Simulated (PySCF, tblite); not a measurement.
# C2H6Se2: metal-cation adducts

Aim: compute the metal-cation adducts of C2H6Se2 (`C[Se][Se]C`).

Programs: tblite 0.8.0 and PySCF 2.14.0, with routines of our own; each step states its level. All values are computed. Atoms count from 0.

## 1. The starting structure

10 atoms, charge 0, multiplicity 1; geometry from: start built from the parent or by distance geometry.

## 2. Optimising the geometry with GFN2-xTB

Job settings and geometry (Å):

```
{"job": {"kind": "relax", "xc": "GFN2-xTB", "basis": "xTB"}, "charge": 0, "multiplicity": 1}
C     -1.856000    -0.134800     0.318300
Se    -0.837800     0.966200    -0.929300
Se     0.880800    -0.725600    -1.041900
C      1.866300     0.120900     0.381300
H     -1.291800    -0.323300     1.258800
H     -2.815600     0.409900     0.577800
H     -2.132500    -1.087800    -0.169000
H      2.806100    -0.468400     0.587600
H      1.266900     0.109300     1.326500
H      2.131400     1.142900     0.129700
```

On the command line:

```
$ OMP_NUM_THREADS=1 python redox_run.py task.json out
```

One launch serves the whole session: the jobs run in the order shown.

Output:

```text
step      E/eV     max force
  0    -372.69882    1.864
  1    -372.82601    0.898
  2    -372.87260    0.537
  3    -372.88553    0.325
  4    -372.89562    0.233
  5    -372.89891    0.239
  6    -372.90789    0.240
  7    -372.91769    0.263
  8    -372.92924    0.290
  9    -372.93659    0.216
 10    -372.94106    0.175
 11    -372.94452    0.182
 12    -372.94802    0.146
 13    -372.94998    0.102
 14    -372.95076    0.078
 15    -372.95121    0.072
 16    -372.95152    0.046
 17    -372.95170    0.039
 18    -372.95180    0.027
 19    -372.95188    0.027
 20    -372.95195    0.026
 21    -372.95203    0.029
 22    -372.95215    0.041
 23    -372.95238    0.067
 24    -372.95285    0.106
 25    -372.95362    0.132
 26    -372.95456    0.116
 27    -372.95545    0.105
 28    -372.95618    0.096
 29    -372.95683    0.085
 30    -372.95763    0.083
 31    -372.95818    0.062
 32    -372.95844    0.046
 33    -372.95863    0.048
 34    -372.95885    0.041
 35    -372.95903    0.035
 36    -372.95911    0.018
 37    -372.95914    0.014
 38    -372.95915    0.012
 39    -372.95917    0.011
 40    -372.95918    0.010
```

Along the way: (not every step is listed)

| step | energy from step 0 (eV) | largest force (eV/Å) |
| --- | --- | --- |
| 0 | 0.0000 | 1.8637 |
| 1 | -0.1272 | 0.8977 |
| 2 | -0.1738 | 0.5366 |
| 3 | -0.1867 | 0.3246 |
| 4 | -0.1968 | 0.2331 |
| 5 | -0.2001 | 0.2393 |
| 6 | -0.2091 | 0.2397 |
| 7 | -0.2189 | 0.2629 |
| 8 | -0.2304 | 0.2901 |
| 10 | -0.2422 | 0.1755 |
| 12 | -0.2492 | 0.1456 |
| 14 | -0.2519 | 0.0782 |
| 16 | -0.2527 | 0.0456 |
| 18 | -0.2530 | 0.0272 |
| 20 | -0.2531 | 0.0264 |
| 22 | -0.2533 | 0.0410 |
| 24 | -0.2540 | 0.1060 |
| 26 | -0.2557 | 0.1162 |
| 28 | -0.2574 | 0.0962 |
| 30 | -0.2588 | 0.0833 |
| 32 | -0.2596 | 0.0463 |
| 34 | -0.2600 | 0.0415 |
| 35 | -0.2602 | 0.0352 |
| 36 | -0.2603 | 0.0181 |
| 37 | -0.2603 | 0.0145 |
| 38 | -0.2603 | 0.0119 |
| 39 | -0.2603 | 0.0107 |
| 40 | -0.2604 | 0.0100 |

Distances of close pairs at the start and the end, largest changes first:

| bond | before (Å) | after (Å) | change (Å) |
| --- | --- | --- | --- |
| Se1–Se2 | 2.414 | 2.293 | -0.121 |
| C0–H5 | 1.134 | 1.085 | -0.048 |
| Se2–C3 | 1.927 | 1.972 | +0.045 |
| C3–H7 | 1.128 | 1.086 | -0.043 |
| C3–H8 | 1.119 | 1.086 | -0.033 |
| C0–H4 | 1.113 | 1.086 | -0.027 |
| C0–Se1 | 1.951 | 1.972 | +0.021 |
| C0–H6 | 1.105 | 1.086 | -0.020 |

The final coordinates are the input of the step that follows.

## 3. Harmonic vibrations with GFN2-xTB

Job settings and geometry (Å):

```
{"job": {"kind": "ir", "xc": "GFN2-xTB", "basis": "xTB"}, "charge": 0, "multiplicity": 1}
C     -2.046527    -0.155971     0.325451
Se    -0.872365     0.833990    -0.911472
Se     0.915022    -0.598172    -1.022100
C      2.046168     0.132930     0.418806
H     -1.556392    -0.259279     1.289216
H     -2.958352     0.423311     0.430686
H     -2.267941    -1.131482    -0.097220
H      2.957742    -0.456139     0.438590
H      1.526356     0.048342     1.368846
H      2.274053     1.171778     0.199075
```

Output:

```text
mode    cm-1     km/mol
  1      62.2      1.85
  2      85.5      0.05
  3      94.3      0.08
  4     152.6      0.36
  5     160.5      0.50
  6     268.2      0.52
  7     541.5     50.38
  8     542.8     21.18
  9     855.7     60.92
 10     858.6      5.70
 11     867.8      6.15
 12     873.3      7.45
 13    1276.5      7.33
 14    1277.3      7.22
 15    1428.8     11.53
 16    1430.1      0.27
 17    1431.8      8.04
 18    1433.2      8.27
 19    3016.4      3.39
 20    3017.3      3.26
 21    3028.4      8.06
 22    3029.3      8.93
 23    3040.7      7.01
 24    3042.0      8.26
ZPE 190.295  H(298)-E 212.633  G(298)-E 104.555 kJ/mol  S 362.49 J/(mol K)
```

Which atoms move in the most intense modes:

```
cm⁻¹  km/mol                               atoms
 542    50.4          C3 49 %, C0 23 %, Se2 11 %
 543    21.2          C0 49 %, C3 23 %, Se1 10 %
 856    60.9  H5 27 %, H7 22 %, H4 12 %, H8 10 %
1429    11.5  H7 25 %, H5 23 %, H9 19 %, H6 14 %
1433     8.3  H8 29 %, H4 22 %, H9 15 %, H6 15 %
3028     8.1                    H9 52 %, H8 24 %
3029     8.9                    H6 49 %, H4 28 %
3042     8.3                             H5 84 %
```

## 4. Geometry optimisation at PBE0-D3(BJ)/def2-SVP

Settings changed since step 3:

```diff
@@ -1,2 +1,2 @@
-{"job": {"kind": "ir", "xc": "GFN2-xTB", "basis": "xTB"}, "charge": 0, "multiplicity": 1}
+{"job": {"xc": "PBE0", "basis": "def2-SVP", "d3": "d3bj", "grid": 1, "kind": "geom"}, "charge": 0, "multiplicity": 1}
 C     -2.046527    -0.155971     0.325451
```

Output:

```text
step   0  E = -4881.63784583  max force = 0.011254
step   1  E = -4881.63888345  max force = 0.003061
step   2  E = -4881.63898717  max force = 0.000811
step   3  E = -4881.63894116  max force = 0.002770
step   4  E = -4881.63902086  max force = 0.000555
step   5  E = -4881.63902797  max force = 0.000130
optimisation converged
```

Run time: 40 s. Hardware: 1 thread of Arm Neoverse V1, shared host.

Step by step: (the energy doesn't fall at every step)

```csv
step,energy from step 0 (eV),largest force component (eV/Å)
0,0.0000,0.5787
1,-0.0282,0.1574
2,-0.0311,0.0417
3,-0.0298,0.1424
4,-0.0320,0.0285
5,-0.0322,0.0067
```

Distances of close pairs at the start and the end, largest changes first:

```
   bond  before (Å)  after (Å)  change (Å)
 Se2–C3       1.972      1.951      -0.022
 C0–Se1       1.972      1.950      -0.021
Se1–Se2       2.293      2.314      +0.021
  C0–H5       1.085      1.100      +0.015
  C3–H7       1.086      1.100      +0.015
  C0–H4       1.086      1.097      +0.011
  C3–H8       1.086      1.097      +0.011
  C0–H6       1.086      1.097      +0.011
```

The next job starts from the end point, and lists it.

| at the end point | value |
| --- | --- |
| point group (found at 0.08 Å tolerance) | C2 |
| rotational constants (GHz, main isotopes) | 5.206, 1.464, 1.412 |
| dipole moment (D) | 1.86 |

## 5. Single point (C₂H₆Se₂): PBE0-D3(BJ)/def2-TZVP

Geometry: PBE0-D3(BJ)/def2-SVP.

Job settings and geometry (Å):

```
{"job": {"kind": "sp", "xc": "PBE0", "basis": "def2-TZVP", "d3": "d3bj", "grid": 2}, "charge": 0, "multiplicity": 1}
C     -2.002515     0.105875     0.237214
Se    -0.737073     0.906649    -1.012497
Se     0.921914    -0.706202    -1.020924
C      1.987061    -0.124426     0.506032
H     -1.564811     0.036253     1.241109
H     -2.876620     0.773455     0.265670
H     -2.307695    -0.885935    -0.118620
H      2.878198    -0.769331     0.527191
H      1.426056    -0.246636     1.441318
H      2.292334     0.920948     0.374527
```

Output:

```text
coarse grid: 39856 points
cycle   1  E = -4882.2930797431  dE = -1.630e+00  |g| = 4.561e-01  |ddm| = 2.523e+00
cycle   2  E = -4882.2938748197  dE = -7.951e-04  |g| = 4.058e-01  |ddm| = 4.520e-01
cycle   3  E = -4882.3155817177  dE = -2.171e-02  |g| = 7.860e-02  |ddm| = 2.428e-01
cycle   4  E = -4882.3173430939  dE = -1.761e-03  |g| = 1.399e-02  |ddm| = 7.908e-02
cycle   5  E = -4882.3173968804  dE = -5.379e-05  |g| = 2.964e-03  |ddm| = 1.258e-02
cycle   6  E = -4882.3173992643  dE = -2.384e-06  |g| = 4.019e-04  |ddm| = 3.197e-03
final grid: 80800 points
cycle   7  E = -4882.3173924150  dE = -1.334e-07  |g| = 3.759e-04  |ddm| = 2.873e-03
cycle   8  E = -4882.3173924112  dE =  3.791e-09  |g| = 3.967e-04  |ddm| = 6.617e-04
cycle   9  E = -4882.3173924529  dE = -4.173e-08  |g| = 4.030e-05  |ddm| = 3.138e-04
cycle  10  E = -4882.3173924533  dE = -3.783e-10  |g| = 1.144e-05  |ddm| = 3.820e-05
converged SCF energy = -4882.3173924533
```

Wall time 8.6 s (1 thread of Arm Neoverse V1, shared host); peak memory 0.67 GiB.

## 6. Optimising the geometry with GFN2-xTB

This step treats C₂H₆AuSe₂+, `C[Se][Se]C.[Au+]`.

Job settings and geometry (Å):

```
{"job": {"kind": "relax", "xc": "GFN2-xTB", "basis": "xTB"}, "charge": 1, "multiplicity": 1}
C     -1.986300     0.099800     0.231900
Se    -0.747800     0.915300    -1.035500
Se     0.939400    -0.713800    -1.017700
C      1.984600    -0.109800     0.485400
H     -1.568000     0.032400     1.252400
H     -2.887600     0.771700     0.256900
H     -2.307300    -0.880100    -0.129600
H      2.889600    -0.760300     0.532200
H      1.435100    -0.253500     1.440100
H      2.283000     0.918300     0.379800
Au    -0.666200     2.837100    -2.884200
```

Output:

```text
step      E/eV     max force
  0    -465.64111    1.900
  1    -465.75858    1.329
  2    -465.85112    1.162
  3    -465.95823    1.255
  4    -466.11269    1.624
  5    -466.20216    1.301
  6    -466.32185    0.848
  7    -466.39198    0.990
  8    -466.46322    0.965
  9    -466.53829    0.906
 10    -466.59166    0.588
 11    -466.64210    0.811
 12    -466.70550    0.636
 13    -466.73315    0.483
 14    -466.75476    0.413
 15    -466.77648    0.431
 16    -466.79147    0.362
 17    -466.80300    0.262
 18    -466.80994    0.211
 19    -466.81620    0.230
 20    -466.82399    0.289
 21    -466.83307    0.292
 22    -466.84270    0.294
 23    -466.85279    0.274
 24    -466.86280    0.272
 25    -466.87117    0.271
 26    -466.87688    0.185
 27    -466.87922    0.076
 28    -466.87985    0.064
 29    -466.88026    0.063
 30    -466.88074    0.070
 31    -466.88118    0.059
 32    -466.88150    0.038
 33    -466.88170    0.036
 34    -466.88191    0.042
 35    -466.88216    0.042
 36    -466.88243    0.040
 37    -466.88264    0.035
 38    -466.88282    0.039
 39    -466.88298    0.049
 40    -466.88316    0.047
 41    -466.88330    0.034
 42    -466.88341    0.035
 43    -466.88347    0.024
 44    -466.88351    0.016
 45    -466.88353    0.014
 46    -466.88355    0.012
 47    -466.88357    0.010
```

The steps of the relaxation: (not every step is listed)

```
step  energy from step 0 (eV)  largest force (eV/Å)
   0                   0.0000                1.8996
   1                  -0.1175                1.3293
   2                  -0.2100                1.1621
   3                  -0.3171                1.2546
   4                  -0.4716                1.6237
   5                  -0.5610                1.3009
   6                  -0.6807                0.8481
   7                  -0.7509                0.9902
   8                  -0.8221                0.9655
  11                  -1.0010                0.8113
  14                  -1.1136                0.4133
  17                  -1.1619                0.2623
  20                  -1.1829                0.2888
  23                  -1.2117                0.2744
  26                  -1.2358                0.1853
  29                  -1.2391                0.0626
  32                  -1.2404                0.0380
  35                  -1.2410                0.0423
  38                  -1.2417                0.0387
  41                  -1.2422                0.0341
  42                  -1.2423                0.0351
  43                  -1.2424                0.0237
  44                  -1.2424                0.0157
  45                  -1.2424                0.0136
  46                  -1.2424                0.0122
  47                  -1.2425                0.0099
```

Close pairs (by a distance rule), those that changed most:

```csv
bond,before (Å),after (Å),change (Å)
Se1–Au10,2.668,2.396,-0.272
C0–H5,1.124,1.087,-0.037
Se2–C3,1.928,1.959,+0.031
C3–H7,1.116,1.088,-0.027
C3–H8,1.111,1.087,-0.024
Se1–Se2,2.345,2.329,-0.017
C0–H4,1.105,1.090,-0.015
C3–H9,1.076,1.087,+0.011
```

The next job starts from the end point, and lists it.

## 7. Vibrational analysis with GFN2-xTB

Job settings and geometry (Å):

```
{"job": {"kind": "ir", "xc": "GFN2-xTB", "basis": "xTB"}, "charge": 1, "multiplicity": 1}
C     -2.065396     0.277198     0.116833
Se    -0.535996     1.310287    -0.547652
Se     0.990616    -0.381655    -1.025964
C      2.150442    -0.160128     0.536611
H     -1.824657    -0.044452     1.130554
H     -2.939309     0.923866     0.137563
H     -2.236648    -0.587856    -0.519761
H      2.940803    -0.899758     0.423283
H      1.598309    -0.356995     1.451449
H      2.583119     0.836854     0.540961
Au    -1.292896     1.939657    -2.732082
```

Output:

```text
mode    cm-1     km/mol
  1      19.0      2.66
  2      60.0      0.02
  3     105.5      0.07
  4     124.4      3.05
  5     133.0      2.17
  6     152.0      0.40
  7     158.2      0.32
  8     203.3      2.08
  9     247.4      0.54
 10     541.1     19.21
 11     554.9     16.46
 12     851.0     39.30
 13     861.1     15.94
 14     867.4     17.10
 15     887.3      4.49
 16    1277.4      1.59
 17    1286.8      0.48
 18    1385.3     11.21
 19    1394.0     15.10
 20    1398.8     21.92
 21    1408.4     23.03
 22    2990.3      5.36
 23    3011.1      1.86
 24    3012.9      4.53
 25    3020.4      0.34
 26    3026.9      0.09
 27    3032.3      0.40
ZPE 191.463  H(298)-E 219.228  G(298)-E 91.251 kJ/mol  S 429.24 J/(mol K)
```

Which atoms move in the most intense modes:

| cm⁻¹ | km/mol | atoms |
| --- | --- | --- |
| 541 | 19.2 | C0 72 %, Se1 15 % |
| 555 | 16.5 | C3 73 %, Se2 15 % |
| 851 | 39.3 | H5 46 %, H6 25 %, C0 14 % |
| 861 | 15.9 | H6 29 %, H4 28 %, H7 13 %, C0 10 % |
| 867 | 17.1 | H7 32 %, H4 17 %, H9 14 %, C3 10 % |
| 1394 | 15.1 | H4 48 %, H5 29 %, H6 13 % |
| 1399 | 21.9 | H9 45 %, H8 37 % |
| 1408 | 23.0 | H7 52 %, H8 26 %, H9 16 % |

## 8. Optimising the geometry at PBE0-D3(BJ)/def2-SVP

This step treats C₂H₆AuSe₂+, `C[Se][Se]C.[Au+]`.

Settings changed since step 7:

```diff
@@ -1,2 +1,2 @@
-{"job": {"kind": "ir", "xc": "GFN2-xTB", "basis": "xTB"}, "charge": 1, "multiplicity": 1}
+{"job": {"xc": "PBE0", "basis": "def2-SVP", "d3": "d3bj", "grid": 1, "kind": "geom"}, "charge": 1, "multiplicity": 1}
 C     -2.065396     0.277198     0.116833
```

Output:

```text
step   0  E = -5017.12551332  max force = 0.009294
step   1  E = -5017.12658187  max force = 0.002989
step   2  E = -5017.12674744  max force = 0.001187
step   3  E = -5017.12664885  max force = 0.004597
step   4  E = -5017.12687849  max force = 0.001990
step   5  E = -5017.12690540  max force = 0.000662
step   6  E = -5017.12689726  max force = 0.000800
step   7  E = -5017.12689218  max force = 0.000684
step   8  E = -5017.12690169  max force = 0.000327
step   9  E = -5017.12690429  max force = 0.000208
optimisation converged
```

Run time: 2.5 min. Hardware: 1 thread of Arm Neoverse V1, shared host; peak memory 0.72 GiB.

Relaxation path: (the energy doesn't fall at every step)

```
step  energy from step 0 (eV)  largest force component (eV/Å)
   0                   0.0000                          0.4779
   1                  -0.0291                          0.1537
   2                  -0.0336                          0.0610
   3                  -0.0309                          0.2364
   4                  -0.0371                          0.1023
   5                  -0.0379                          0.0340
   6                  -0.0377                          0.0411
   7                  -0.0375                          0.0352
   8                  -0.0378                          0.0168
   9                  -0.0379                          0.0107
```

Close pairs (by a distance rule), those that changed most:

```csv
bond,before (Å),after (Å),change (Å)
Se1–Se2,2.329,2.346,+0.018
C0–Se1,1.962,1.947,-0.014
Se2–C3,1.959,1.945,-0.014
C3–H7,1.088,1.101,+0.012
C0–H5,1.087,1.099,+0.011
C3–H9,1.087,1.097,+0.010
C3–H8,1.087,1.096,+0.010
C0–H6,1.088,1.096,+0.008
```

The end geometry stands in the next job.

```csv
at the end point,value
point group (found at 0.08 Å tolerance),C1
"rotational constants (GHz, main isotopes)","1.917, 0.462, 0.416"
```

## 9. Single point (C₂H₆AuSe₂+): PBE0-D3(BJ)/def2-TZVP

Geometry: PBE0-D3(BJ)/def2-SVP.

Job settings and geometry (Å):

```
{"job": {"kind": "sp", "xc": "PBE0", "basis": "def2-TZVP", "d3": "d3bj", "grid": 2}, "charge": 1, "multiplicity": 1}
C     -2.103267    -0.270614     0.625024
Se    -0.807284     0.999933    -0.080999
Se     0.819728    -0.505381    -0.850654
C      2.360163     0.471364    -0.176413
H     -1.635647    -0.717581     1.512345
H     -2.995975     0.307533     0.900767
H     -2.343686    -1.034630    -0.122862
H      3.216396    -0.144112    -0.492611
H      2.338918     0.536035     0.917685
H      2.439170     1.458152    -0.648439
Au    -1.920226     1.752146    -2.072007
```

Output:

```text
coarse grid: 48792 points
cycle   1  E = -5015.7666811541  dE = -1.413e+01  |g| = 2.613e+00  |ddm| = 9.156e+00
cycle   2  E = -4978.7591771019  dE =  3.701e+01  |g| = 7.352e+00  |ddm| = 1.221e+01
cycle   3  E = -5017.3256468347  dE = -3.857e+01  |g| = 9.722e-01  |ddm| = 1.118e+01
cycle   4  E = -5017.5429162108  dE = -2.173e-01  |g| = 9.127e-01  |ddm| = 3.272e+00
cycle   5  E = -5017.7666426580  dE = -2.237e-01  |g| = 3.682e-01  |ddm| = 7.332e-01
cycle   6  E = -5017.8066204148  dE = -3.998e-02  |g| = 1.374e-01  |ddm| = 4.564e-01
cycle   7  E = -5017.8119016317  dE = -5.281e-03  |g| = 8.955e-02  |ddm| = 2.054e-01
cycle   8  E = -5017.8138878050  dE = -1.986e-03  |g| = 1.632e-02  |ddm| = 1.042e-01
cycle   9  E = -5017.8139402815  dE = -5.248e-05  |g| = 7.630e-03  |ddm| = 1.754e-02
cycle  10  E = -5017.8139540386  dE = -1.376e-05  |g| = 1.390e-03  |ddm| = 7.337e-03
cycle  11  E = -5017.8139545204  dE = -4.818e-07  |g| = 3.201e-04  |ddm| = 2.034e-03
final grid: 96392 points
cycle  12  E = -5017.8139703638  dE = -5.921e-08  |g| = 3.592e-04  |ddm| = 1.586e-03
cycle  13  E = -5017.8139703460  dE =  1.779e-08  |g| = 4.587e-04  |ddm| = 6.933e-04
cycle  14  E = -5017.8139703938  dE = -4.781e-08  |g| = 5.092e-05  |ddm| = 3.846e-04
cycle  15  E = -5017.8139703944  dE = -5.848e-10  |g| = 1.164e-05  |ddm| = 5.359e-05
converged SCF energy = -5017.8139703944
```

Wall time 20 s (1 thread of Arm Neoverse V1, shared host); peak memory 0.79 GiB.

## 10. Single point (Au+): PBE0-D3(BJ)/def2-TZVP

Geometry: atom.

Job settings and geometry (Å):

```
{"job": {"kind": "sp", "xc": "PBE0", "basis": "def2-TZVP", "d3": "d3bj", "grid": 2}, "charge": 1, "multiplicity": 1}
Au     0.000000     0.000000     0.000000
```

Output:

```text
coarse grid: 8936 points
cycle   1  E = -134.9673466802  dE = -1.356e+01  |g| = 1.585e+00  |ddm| = 7.914e+00
cycle   2  E = -134.8244402884  dE =  1.429e-01  |g| = 1.848e+00  |ddm| = 1.879e+00
cycle   3  E = -135.3628814524  dE = -5.384e-01  |g| = 6.288e-02  |ddm| = 1.007e+00
cycle   4  E = -135.3636762506  dE = -7.948e-04  |g| = 6.256e-03  |ddm| = 4.230e-02
cycle   5  E = -135.3636818325  dE = -5.582e-06  |g| = 2.115e-04  |ddm| = 3.545e-03
final grid: 15592 points
cycle   6  E = -135.3636821580  dE = -4.380e-11  |g| = 2.233e-04  |ddm| = 2.436e-04
cycle   7  E = -135.3636821580  dE =  1.921e-11  |g| = 2.238e-04  |ddm| = 2.518e-04
cycle   8  E = -135.3636821658  dE = -7.763e-09  |g| = 8.309e-08  |ddm| = 1.260e-04
converged SCF energy = -135.3636821658
```

Run time: 0.2 s. Hardware: 1 thread of Arm Neoverse V1, shared host.

(Continued in part 2 of 4.)
